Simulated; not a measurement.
Mulliken charges of `F[C@H]1[C@H](F)[C@H]1F` from ωB97M-V/def2-TZVPP (PBE0-D4/def2-TZVP geometry).

```
atom   x (Å)   y (Å)   z (Å)  charge (e)
  F1   1.939  -0.277   0.083      -0.198
  C2   0.760   0.186  -0.391       0.107
  C3  -0.473  -0.670  -0.278       0.107
  F4  -0.388  -1.891   0.295      -0.198
  C5  -0.298   0.518   0.600       0.091
  F6  -1.075   1.615   0.424      -0.205
  H7   0.861   0.791  -1.286       0.095
  H8  -1.181  -0.625  -1.100       0.095
  H9  -0.057   0.307   1.638       0.107
```

Question: By hand: the dipole of these point charges (1 e Å = 4.8032 D).

Answer: Σ q r = (-0.120, 0.142, -0.230) e Å, of length 0.296 e Å = 1.42 D.

Question: How does the dipole of the full density compare? (Best estimate.)

Answer: Computed: (-0.103, 0.122, -0.198) e Å, 1.22 D; the point charges give 1.16 times that, at 0° from its direction.

Point charges leave out the atoms' own dipoles, such as those of lone pairs, and Mulliken's split depends on the basis, so the two needn't agree.

Wall times of runs on this molecule (9 atoms): PBE0-D4/def2-TZVPP single point, 2.1 s; B97M-V/def2-TZVPP single point, 6.5 s; PBE0-D4/def2-TZVP relaxation, 18 s; PBE0-D4/def2-TZVP vibrational analysis, 1.7 min. They ran on 4 threads of Arm Neoverse V1. The hosts were shared with other jobs. The program was a development build.
